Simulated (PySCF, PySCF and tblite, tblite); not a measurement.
**C5H9N: a path driven as rotation about a bond, and NMR exchange**

How fast is rotation about a bond in C5H9N (`[H]/N=C(/C)C(=C)C`), and when do the exchanging lines merge?

Programs: PySCF 2.14.0 with density-fitted response routines of our own, and tblite 0.8.0. All values are computed, except where a source is named. Atoms count from 0 throughout.

## (1) The molecule as given

15 atoms, charge 0, multiplicity 1; geometry from: force field or distance geometry start.

Bonds of the start (Å): C0–C1 1.35, C0–H6 1.09, C0–H7 1.08, C1–C2 1.48, C1–C3 1.49, C2–H10 1.10, C2–H8 1.09, C2–H9 1.09, C3–C4 1.50, C3–N5 1.29, C4–H11 1.09, C4–H12 1.10, C4–H13 1.10, N5–H14 1.02.

## (2) GFN2-xTB relaxation, start minimum

What the job is given:

```
{"job": {"xc": "GFN2-xTB", "basis": "xTB", "kind": "relax"}, "charge": 0, "multiplicity": 1}
C     -0.911500    -1.453600     0.801900
C     -0.562700    -0.331700     0.140800
C     -1.450100     0.824200    -0.099600
C      0.840300    -0.248100    -0.366900
C      1.655300     0.962600    -0.007600
N      1.371300    -1.177300    -1.095300
H     -1.923600    -1.568000     1.193400
H     -0.217100    -2.262100     0.978800
H     -1.122000     1.704800     0.457100
H     -1.474700     1.075700    -1.164700
H     -2.493400     0.611100     0.195300
H      2.697600     0.676100     0.141200
H      1.282800     1.439100     0.908900
H      1.604500     1.677200    -0.844400
H      0.698700    -1.921800    -1.260800
```

Launch:

```console
$ OMP_NUM_THREADS=1 python ens_run.py task.json out
```

One launch serves the whole session.

What it wrote:

```text
step      E/eV     max force
  0    -494.07574    2.147
  1    -494.11847    1.875
  2    -494.14817    0.294
  3    -494.15311    0.216
  4    -494.15906    0.188
  5    -494.16064    0.123
  6    -494.16284    0.139
  7    -494.16514    0.124
  8    -494.16624    0.089
  9    -494.16744    0.079
 10    -494.16840    0.086
 11    -494.16952    0.091
 12    -494.17059    0.088
 13    -494.17157    0.079
 14    -494.17250    0.078
 15    -494.17360    0.087
 16    -494.17476    0.090
 17    -494.17573    0.084
 18    -494.17652    0.067
 19    -494.17740    0.094
 20    -494.17859    0.109
 21    -494.17998    0.102
 22    -494.18124    0.103
 23    -494.18226    0.075
 24    -494.18335    0.092
 25    -494.18469    0.110
 26    -494.18629    0.100
 27    -494.18807    0.097
 28    -494.19000    0.124
 29    -494.19207    0.115
 30    -494.19411    0.109
 31    -494.19591    0.109
 32    -494.19739    0.114
 33    -494.19866    0.100
 34    -494.19967    0.101
 35    -494.20029    0.180
 36    -494.20156    0.094
 37    -494.20274    0.075
 38    -494.20395    0.090
 39    -494.20508    0.095
 40    -494.20601    0.088
 41    -494.20698    0.087
 42    -494.20770    0.078
 43    -494.20832    0.066
 44    -494.20886    0.061
 45    -494.20946    0.055
 46    -494.21001    0.046
 47    -494.21041    0.046
 48    -494.21072    0.052
 49    -494.21106    0.063
 50    -494.21150    0.062
 51    -494.21193    0.059
 52    -494.21223    0.039
 53    -494.21248    0.042
 54    -494.21275    0.052
 55    -494.21297    0.051
 56    -494.21316    0.034
 57    -494.21325    0.022
 58    -494.21330    0.020
 59    -494.21334    0.019
 60    -494.21340    0.020
 61    -494.21345    0.020
 62    -494.21350    0.017
 63    -494.21355    0.023
 64    -494.21363    0.028
 65    -494.21374    0.037
 66    -494.21387    0.044
 67    -494.21405    0.041
 68    -494.21429    0.041
 69    -494.21462    0.041
 70    -494.21497    0.068
 71    -494.21531    0.069
 72    -494.21562    0.049
 73    -494.21581    0.028
 74    -494.21591    0.029
 75    -494.21600    0.033
 76    -494.21609    0.035
 77    -494.21620    0.026
 78    -494.21628    0.016
 79    -494.21634    0.017
 80    -494.21638    0.016
 81    -494.21641    0.013
 82    -494.21644    0.008
 83    -494.21646    0.009
 84    -494.21647    0.008
 85    -494.21648    0.009
 86    -494.21649    0.009
 87    -494.21649    0.007
 88    -494.21650    0.008
 89    -494.21652    0.008
 90    -494.21654    0.010
 91    -494.21655    0.009
 92    -494.21657    0.009
 93    -494.21658    0.009
 94    -494.21660    0.011
 95    -494.21662    0.014
 96    -494.21664    0.013
 97    -494.21666    0.011
 98    -494.21668    0.012
 99    -494.21671    0.014
100    -494.21675    0.016
101    -494.21679    0.014
102    -494.21682    0.012
103    -494.21685    0.013
104    -494.21687    0.016
105    -494.21689    0.015
106    -494.21691    0.009
107    -494.21692    0.009
108    -494.21694    0.009
109    -494.21695    0.007
110    -494.21696    0.007
111    -494.21697    0.007
112    -494.21697    0.007
113    -494.21698    0.007
114    -494.21698    0.005
115    -494.21699    0.003
116    -494.21699    0.003
```

Relaxing gained 0.141 eV and moved the atoms by 0.30 Å on average (rms).

## (3) Relaxed scan, rotation

What the job is given:

```
{"job": {"xc": "GFN2-xTB", "basis": "xTB", "coordinate": [["t", [1, 3, 5, 14], 0.5], ["t", [4, 3, 5, 14], 0.5]], "kind": "drive"}, "charge": 0, "multiplicity": 1}
C     -1.044250    -1.480329     0.659689
C     -0.549125    -0.362006     0.139178
C     -1.379074     0.875199    -0.024880
C      0.869978    -0.300226    -0.295396
C      1.581313     1.007185    -0.126266
N      1.520039    -1.259919    -0.796630
H     -2.068469    -1.553282     0.985235
H     -0.437440    -2.359479     0.804888
H     -1.019420     1.666256     0.631674
H     -1.324545     1.237456    -1.050741
H     -2.418750     0.670601     0.219229
H      2.628979     0.876040    -0.379718
H      1.493549     1.355584     0.901191
H      1.148553     1.759749    -0.782425
H      0.994248    -2.124841    -0.906940
```

What it wrote:

```text
point  coordinate     E/eV
  0    -75.200     -494.15861
  1    -61.200     -493.98823
  2    -46.900     -493.72458
  3    -31.700     -493.40203
  4    -14.200     -493.25061
  5      0.900     -493.25122
  6     15.900     -493.25070
  7     33.400     -493.40349
  8     48.600     -493.72385
  9     62.800     -493.98284
 10     76.900     -494.14510
 11     90.800     -494.19860
```

The highest point is number 4, 20.9 kcal/mol above the first.

## (4) Nudged elastic band, leg 1

The job, as its differences from that of step 3:

```diff
@@ -1,2 +1,2 @@
-{"job": {"xc": "GFN2-xTB", "basis": "xTB", "coordinate": [["t", [1, 3, 5, 14], 0.5], ["t", [4, 3, 5, 14], 0.5]], "kind": "drive"}, "charge": 0, "multiplicity": 1}
+{"job": {"xc": "GFN2-xTB", "basis": "xTB", "kind": "neb"}, "charge": 0, "multiplicity": 1}
 C     -1.044250    -1.480329     0.659689
```

What it wrote:

```text
image   E - E0 / eV
  0       0.0000
  1       0.1649
  2       0.9694
  3       0.1757
  4       0.0226
  5       0.0187
  6       0.0180
```

The highest point is number 2, 22.4 kcal/mol above the first.

## (5) Saddle search, leg 1

What the job is given:

```
{"job": {"xc": "GFN2-xTB", "basis": "xTB", "kind": "saddle"}, "charge": 0, "multiplicity": 1}
C     -1.148477    -1.452012     0.679017
C     -0.617855    -0.345751     0.172310
C     -1.397868     0.927271     0.039140
C      0.808200    -0.352136    -0.287058
C      1.545717     0.968458    -0.166931
N      1.357053    -1.366807    -0.721281
H     -2.168448    -1.502902     1.024607
H     -0.557712    -2.347485     0.766096
H     -0.996821     1.700577     0.692700
H     -1.349168     1.293464    -0.985356
H     -2.441198     0.762880     0.300276
H      2.602690     0.820238    -0.371240
H      1.425681     1.371207     0.835852
H      1.148296     1.683147    -0.883805
H      1.789911    -2.160149    -1.094328
```

What it wrote:

```text
step      E/eV     max force
  0    -493.24763   0.0608
  1    -493.25102   0.0638
  2    -493.25242   0.0994
  3    -493.25330   0.0728
  4    -493.25359   0.0937
  5    -493.25319   0.2147
  6    -493.25403   0.0127
  7    -493.25407   0.0155
  8    -493.25408   0.0017
lowest wavenumbers (cm-1): -1113.2 25.5 147.1 216.6 270.5 315.3
```

Point group C1; 1 imaginary mode, 1113i cm⁻¹, carried by H14, N5. Steps downhill from it reached both ends.

At the saddle the angle C3–N5–H14 (179°) is nearly straight.

## (6) DFT refinement, start: PBE0-D3(BJ)/def2-SVP

What the job is given:

```
{"job": {"xc": "PBE0", "basis": "def2-SVP", "kind": "refine"}, "charge": 0, "multiplicity": 1}
C     -1.044250    -1.480329     0.659689
C     -0.549125    -0.362006     0.139178
C     -1.379074     0.875199    -0.024880
C      0.869978    -0.300226    -0.295396
C      1.581313     1.007185    -0.126266
N      1.520039    -1.259919    -0.796630
H     -2.068469    -1.553282     0.985235
H     -0.437440    -2.359479     0.804888
H     -1.019420     1.666256     0.631674
H     -1.324545     1.237456    -1.050741
H     -2.418750     0.670601     0.219229
H      2.628979     0.876040    -0.379718
H      1.493549     1.355584     0.901191
H      1.148553     1.759749    -0.782425
H      0.994248    -2.124841    -0.906940
```

What it wrote:

```text
step      E/eV     max force
  0     -6808.02108   1.1135
  1     -6808.08405   0.2806
  2     -6808.08712   0.1123
  3     -6808.08759   0.0614
  4     -6808.08811   0.0227
  5     -6808.08816   0.0214
  6     -6808.08817   0.0079
```

Wall time 72 s (1 thread of Intel Xeon Platinum 8488C, shared host); peak memory 0.6 GiB.

The energy fell by 0.067 eV, and the atoms moved 0.08 Å (root mean square).

**DFT refinement, saddle of leg 1: PBE0-D3(BJ)/def2-SVP**

What the job is given:

```
{"job": {"xc": "PBE0", "basis": "def2-SVP", "kind": "refine"}, "charge": 0, "multiplicity": 1}
C     -1.204942    -1.491750     0.506536
C     -0.616529    -0.349589     0.166049
C     -1.358759     0.951931     0.170639
C      0.825548    -0.356124    -0.231767
C      1.511987     0.995994    -0.299578
N      1.428540    -1.403002    -0.482643
H     -2.239708    -1.544344     0.801500
H     -0.652604    -2.415896     0.500375
H     -0.916820     1.649598     0.880213
H     -1.331209     1.412946    -0.815814
H     -2.398630     0.793106     0.447534
H      2.557375     0.860441    -0.562797
H      1.449670     1.498086     0.663496
H      1.037156     1.626256    -1.047816
H      1.908924    -2.227652    -0.695928
```

What it wrote:

```text
step      E/eV     max force
  0     -6806.82617   0.7892
  1     -6806.88560   0.0591
  2     -6806.88648   0.0871
  3     -6806.88353   0.5455
  4     -6806.88664   0.1156
  5     -6806.88725   0.0661
  6     -6806.88768   0.0607
  7     -6806.88775   0.0598
  8     -6806.88639   0.2488
  9     -6806.88770   0.1144
 10     -6806.88794   0.0478
 11     -6806.88791   0.0383
 12     -6806.88795   0.0616
 13     -6806.88789   0.0734
 14     -6806.88786   0.1176
 15     -6806.88779   0.1281
 16     -6806.88784   0.1193
 17     -6806.88787   0.0858
 18     -6806.88796   0.0463
 19     -6806.88797   0.0197
 20     -6806.88799   0.0168
 21     -6806.88799   0.0057
```

Wall time 3.5 min (1 thread of Intel Xeon Platinum 8488C, shared host); peak memory 0.59 GiB.

The energy fell by 0.062 eV, and the atoms moved 0.19 Å (root mean square).

DFT refinement, end: PBE0-D3(BJ)/def2-SVP:

What the job is given:

```
{"job": {"xc": "PBE0", "basis": "def2-SVP", "kind": "refine"}, "charge": 0, "multiplicity": 1}
C     -1.157812    -1.502166     0.731095
C     -0.619955    -0.387011     0.243927
C     -1.375327     0.907922     0.211483
C      0.762868    -0.407929    -0.274900
C      1.447366     0.918255    -0.479595
N      1.291652    -1.531943    -0.513851
H     -2.161902    -1.528532     1.119589
H     -0.592964    -2.416726     0.744486
H     -0.884795     1.663191     0.823781
H     -1.441364     1.289836    -0.806518
H     -2.383731     0.761801     0.589794
H      2.470287     0.769871    -0.823208
H      1.469650     1.478501     0.453754
H      0.913950     1.511966    -1.219681
H      2.247894    -1.489477    -0.860736
```

What it wrote:

```text
step      E/eV     max force
  0     -6808.00392   0.9453
  1     -6808.06364   0.2012
  2     -6808.06653   0.1230
  3     -6808.06613   0.1796
  4     -6808.06677   0.0494
  5     -6808.06682   0.0106
```

It took 56 s on 1 thread of Intel Xeon Platinum 8488C, shared host; peak memory 0.59 GiB.

Relaxing gained 0.063 eV and moved the atoms by 0.05 Å on average (rms).

## (7) Shieldings, start: revPBE/pcSseg-1

What the job is given:

```
{"job": {"kind": "nmr", "xc": "revPBE", "basis": "pcSseg-1", "pop": false}, "charge": 0, "multiplicity": 1}
C     -1.017209    -1.480804     0.704680
C     -0.548088    -0.365031     0.129142
C     -1.399252     0.854357    -0.072888
C      0.881833    -0.298605    -0.313465
C      1.609438     0.995550    -0.080416
N      1.506424    -1.263137    -0.865406
H     -2.058058    -1.558884     1.030494
H     -0.370061    -2.343799     0.885684
H     -1.031014     1.702871     0.526417
H     -1.386617     1.179921    -1.126065
H     -2.441644     0.662996     0.216543
H      2.662733     0.868948    -0.359019
H      1.539479     1.306639     0.974477
H      1.175847     1.807109    -0.686759
H      0.871773    -2.060142    -0.985330
```

What it wrote:

```text
coarse grid: 12072 points
cycle   1  E = -250.4330968621  dE =  4.003e-01  |g| = 6.073e-01  |ddm| = 3.459e+00
cycle   2  E = -250.2679311424  dE =  1.652e-01  |g| = 1.024e+00  |ddm| = 1.772e+00
cycle   3  E = -250.5067780543  dE = -2.388e-01  |g| = 3.033e-01  |ddm| = 1.247e+00
cycle   4  E = -250.5289986808  dE = -2.222e-02  |g| = 3.417e-02  |ddm| = 2.845e-01
cycle   5  E = -250.5292508114  dE = -2.521e-04  |g| = 1.183e-02  |ddm| = 5.100e-02
cycle   6  E = -250.5292679941  dE = -1.718e-05  |g| = 7.867e-03  |ddm| = 1.494e-02
cycle   7  E = -250.5292835456  dE = -1.555e-05  |g| = 2.434e-03  |ddm| = 8.246e-03
cycle   8  E = -250.5292851560  dE = -1.610e-06  |g| = 2.748e-04  |ddm| = 2.772e-03
final grid: 115384 points
cycle   9  E = -250.5677195509  dE = -5.721e-05  |g| = 1.223e-02  |ddm| = 4.927e-02
cycle  10  E = -250.5676790445  dE =  4.051e-05  |g| = 1.746e-02  |ddm| = 2.986e-02
cycle  11  E = -250.5677573127  dE = -7.827e-05  |g| = 2.576e-03  |ddm| = 1.870e-02
cycle  12  E = -250.5677590490  dE = -1.736e-06  |g| = 5.466e-04  |ddm| = 2.646e-03
cycle  13  E = -250.5677591226  dE = -7.362e-08  |g| = 1.357e-04  |ddm| = 5.582e-04
cycle  14  E = -250.5677591252  dE = -2.641e-09  |g| = 8.456e-05  |ddm| = 1.906e-04
cycle  15  E = -250.5677591267  dE = -1.485e-09  |g| = 3.330e-05  |ddm| = 9.469e-05
cycle  16  E = -250.5677591270  dE = -2.705e-10  |g| = 2.240e-06  |ddm| = 3.254e-05
converged SCF energy = -250.5677591270

GIAO shielding tensors (ppm)
atom      isotropic    diamagn.    paramagn.     s11        s22        s33       span
  0 C       63.035     252.640    -189.605    -30.551     74.437    145.217    175.768
  1 C       25.197     263.136    -237.939    -89.703     21.189    144.106    233.810
  2 C      156.611     247.699     -91.088    143.041    149.580    177.212     34.171
  3 C        1.644     252.951    -251.307   -105.714     -7.887    118.533    224.247
  4 C      154.179     249.472     -95.293    140.573    143.195    178.769     38.197
  5 N      -77.398     323.343    -400.741   -360.074    -65.321    193.202    553.276
  6 H       26.301      30.993      -4.692     23.985     25.368     29.549      5.564
  7 H       25.973      32.474      -6.501     22.747     25.549     29.623      6.876
  8 H       29.299      30.285      -0.986     25.606     28.815     33.476      7.870
  9 H       29.547      30.011      -0.464     26.499     28.014     34.128      7.630
 10 H       29.548      29.982      -0.435     25.997     28.609     34.037      8.039
 11 H       29.222      28.848       0.374     26.078     27.626     33.961      7.883
 12 H       29.424      30.158      -0.734     26.504     28.724     33.043      6.539
 13 H       29.219      30.098      -0.879     25.559     29.481     32.617      7.058
 14 H       21.513      35.683     -14.170     13.367     24.037     27.136     13.770
```

Run time: 21 s. Hardware: 1 thread of Intel Xeon Platinum 8488C, shared host; peak memory 0.62 GiB.

This run: HOMO -5.77 eV, LUMO -1.75 eV; dipole 2.40 D.

## (8) Shieldings, saddle of leg 1: revPBE/pcSseg-1

What the job is given:

```
{"job": {"kind": "nmr", "xc": "revPBE", "basis": "pcSseg-1", "pop": false}, "charge": 0, "multiplicity": 1}
C     -1.252440    -1.517423     0.358310
C     -0.626818    -0.349565     0.170688
C     -1.336407     0.966597     0.302662
C      0.851733    -0.368772    -0.189170
C      1.486395     0.992979    -0.424093
N      1.498791    -1.425481    -0.286220
H     -2.312626    -1.572725     0.617653
H     -0.685028    -2.445863     0.249507
H     -0.878422     1.600994     1.078668
H     -1.302746     1.545098    -0.634585
H     -2.392559     0.820701     0.569041
H      2.544551     0.859109    -0.678102
H      1.407528     1.631564     0.470409
H      0.983454     1.532517    -1.242798
H      2.014595    -2.269729    -0.361969
```

What it wrote:

```text
coarse grid: 12072 points
cycle   1  E = -250.3746594676  dE =  4.709e-01  |g| = 6.578e-01  |ddm| = 3.508e+00
cycle   2  E = -250.1884534113  dE =  1.862e-01  |g| = 1.090e+00  |ddm| = 1.948e+00
cycle   3  E = -250.4589897062  dE = -2.705e-01  |g| = 3.165e-01  |ddm| = 1.496e+00
cycle   4  E = -250.4838967997  dE = -2.491e-02  |g| = 2.630e-02  |ddm| = 3.243e-01
cycle   5  E = -250.4840603896  dE = -1.636e-04  |g| = 9.595e-03  |ddm| = 4.591e-02
cycle   6  E = -250.4840673542  dE = -6.965e-06  |g| = 7.632e-03  |ddm| = 1.692e-02
cycle   7  E = -250.4840838163  dE = -1.646e-05  |g| = 1.591e-03  |ddm| = 8.580e-03
cycle   8  E = -250.4840843661  dE = -5.498e-07  |g| = 5.524e-04  |ddm| = 1.800e-03
final grid: 115384 points
cycle   9  E = -250.5231215874  dE = -6.078e-05  |g| = 1.235e-02  |ddm| = 5.001e-02
cycle  10  E = -250.5230821418  dE =  3.945e-05  |g| = 1.738e-02  |ddm| = 3.177e-02
cycle  11  E = -250.5231613075  dE = -7.917e-05  |g| = 1.512e-03  |ddm| = 1.928e-02
cycle  12  E = -250.5231618179  dE = -5.104e-07  |g| = 6.761e-04  |ddm| = 1.913e-03
cycle  13  E = -250.5231619453  dE = -1.274e-07  |g| = 9.175e-05  |ddm| = 6.210e-04
cycle  14  E = -250.5231619470  dE = -1.656e-09  |g| = 4.078e-05  |ddm| = 1.312e-04
cycle  15  E = -250.5231619474  dE = -4.138e-10  |g| = 4.085e-06  |ddm| = 5.020e-05
converged SCF energy = -250.5231619474

GIAO shielding tensors (ppm)
atom      isotropic    diamagn.    paramagn.     s11        s22        s33       span
  0 C       58.837     251.622    -192.785    -32.913     59.983    149.442    182.354
  1 C       35.995     259.297    -223.302    -73.702     39.845    141.841    215.543
  2 C      156.746     247.007     -90.261    144.095    149.396    176.746     32.651
  3 C       28.664     252.204    -223.541    -24.925      2.558    108.358    133.283
  4 C      146.663     248.237    -101.574    124.350    136.101    179.539     55.189
  5 N     -109.976     325.570    -435.546   -622.826    -30.071    322.969    945.795
  6 H       26.495      30.424      -3.929     24.334     26.037     29.114      4.780
  7 H       25.621      31.955      -6.334     23.267     23.881     29.717      6.450
  8 H       29.197      29.811      -0.614     25.837     28.255     33.498      7.661
  9 H       29.178      29.817      -0.639     25.804     28.277     33.454      7.650
 10 H       29.258      29.221       0.037     25.265     28.811     33.698      8.433
 11 H       29.913      28.737       1.175     26.884     28.746     34.107      7.223
 12 H       28.756      29.816      -1.060     25.235     29.488     31.544      6.309
 13 H       28.772      29.816      -1.044     25.309     29.435     31.573      6.264
 14 H       10.546      34.054     -23.507    -12.189     20.741     23.086     35.276
```

It took 20 s on 1 thread of Intel Xeon Platinum 8488C, shared host; peak memory 0.63 GiB.

In short: HOMO -4.33 eV, LUMO -1.76 eV; dipole 0.32 D.

(Continued in part 2 of 2.)
